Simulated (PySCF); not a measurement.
Ranking problems on computed properties.

Each SMILES stands for a single optimised conformer of the isolated species, non-relativistic unless stated. Electronic properties by PySCF.

Dipoles, sizes and rotational constants follow the conformer. The torsions of the flexible species, by atom-mapped SMILES:
- `[CH3:1][S:2][c:3]1[cH:4][cH:5][n:6][c:7]([Cl:8])[c:9]1[F:10]`: C1–S2–C3–C4 2°
- `[CH2:1]=[C:2]=[C:3]([CH3:4])[Si@@H:5]([Cl:6])[CH2:7][CH3:8]`: C2–C3–Si5–Cl6 -119°, C3–Si5–C7–C8 66°
- `[CH:1]#[C:2][CH2:3][C@H:4]([CH2:5][CH3:6])[C:7](=[O:8])[O-:9]`: C2–C3–C4–C5 -85°, C3–C4–C5–C6 74°, C3–C4–C7–O8 -21°
- `[CH3:1][S:2]/[CH:3]=[C:4](\[CH3:5])[CH2:6][SiH2:7][PH2:8]`: C1–S2–C3–C4 -160°, C3–C4–C6–Si7 -89°, C4–C6–Si7–P8 44°, H–P8–Si7–C6 -86°, H–P8–Si7–C6 -179°
- `[O:1]=[C:2]([OH:3])[CH2:4][C:5](=[O:6])[OH:7]`: O1–C2–C4–C5 74°, C2–C4–C5–O6 74°, H–O3–C2–O1 -2°, H–O7–C5–C4 177°
- `[H]/[C:1]=[CH:2]\[C@:3]([CH3:4])([CH:5]=[CH2:6])[C:7](=[O:8])[OH:9]`: C1–C2–C3–C4 1°, C2–C3–C5–C6 108°, C2–C3–C7–O8 71°, H–O9–C7–C3 178°
- `[CH3:1][P:2]([CH3:3])[P@@:4]1(=[O:5])[CH2:6][C@H:7]1[SiH3:8]`: C1–P2–P4–O5 -37°
- `[CH3:1][C:2](=[S:3])[C@@H:4]([CH3:5])[CH2:6][SiH:7]([F:8])[F:9]`: C1–C2–C4–C5 -69°, C2–C4–C6–Si7 58°, C4–C6–Si7–F8 -85°

The conformers of `C[P@](=O)(P)CCCO` and `[SiH3]CP1CCSCC1` aren't listed.

Task: Rank by smallest rotational constant, lowest first (GFN2-xTB).
A. `CS/C=C(\C)C[SiH2]P`
B. `CSc1ccnc(Cl)c1F`
C. `O=C(CC(O)=O)O`
D. `C#CC[C@H](CC)C(=O)[O-]`
E. `C=C=C(C)[Si@@H](Cl)CC`
F. `C[C@@H]1[C@H]([SiH3])C[P@@]1(C)=S`
G. `[H]/[C]=C\[C@](C)(C=C)C(=O)O` [radical]

Result: B (0.489 GHz), A (0.565 GHz), F (0.653 GHz), E (0.743 GHz), D (0.820 GHz), G (1.236 GHz), C (1.593 GHz).

Task: By how much do the two ends of that ranking differ?

Result: By 1.104 GHz, between `O=C(O)CC(=O)O` and `CSc1ccnc(Cl)c1F`.

Task: Rank by dipole moment, lowest first (PBE0/pcSseg-1 at GFN2-xTB geometries).
A. `CP(C)[P@@]1(=O)C[C@H]1[SiH3]`
B. `C=C=C(C)[Si@@H](Cl)CC`
C. `O=C(O)CC(=O)O`
D. `CC(=S)[C@@H](C)C[SiH](F)F`
E. `C[C@@H]1[C@H]([SiH3])C[P@@]1(C)=S`
F. `CS/C=C(\C)C[SiH2]P`
G. `CSc1ccnc(Cl)c1F`

Result: F (0.83 D), C (1.17 D), B (1.86 D), A (2.38 D), D (3.16 D), E (4.37 D), G (4.97 D).

Task: Give the two extremes of that set in atomic units.

Result: `CS/C=C(\C)C[SiH2]P`: 0.33 au; `CSc1ccnc(Cl)c1F`: 1.95 au.

Task: Rank by HOMO–LUMO gap, lowest first (PBE0/pcSseg-1 at GFN2-xTB geometries).
A. `CP(C)[P@@]1(=O)C[C@H]1[SiH3]`
B. `O=C(O)CC(=O)O`
C. `c1(c(c(Cl)ncc1)F)SC`
D. `C[P@](=O)(P)CCCO`
E. `C=C=C(C)[Si@@H](Cl)CC`

Result: C (5.80 eV), A (6.71 eV), E (7.27 eV), D (7.53 eV), B (7.88 eV).

Task: Give the two extremes of that set in kcal/mol.

Result: `CSc1ccnc(Cl)c1F`: 134 kcal/mol; `O=C(O)CC(=O)O`: 182 kcal/mol.

Task: Rank by HOMO energy, highest first (PBE0/pcSseg-1 at GFN2-xTB geometries).
A. `C[P@](=O)(P)CCCO`
B. `CS/C=C(\C)C[SiH2]P`
C. `O=C(O)CC(=O)O`
D. `C=C=C(C)[Si@@H](Cl)CC`
E. `[SiH3]CP1CCSCC1`

Result: B (-5.77 eV), E (-6.38 eV), A (-7.13 eV), D (-7.50 eV), C (-8.37 eV).

Timing: 11 timed runs behind this (inputs of 11 to 21 atoms) took 10 s to 4 min of wall time each (median 76 s), on one thread of various Arm Neoverse and Intel Xeon processors (where recorded). Some hosts were shared with other jobs.
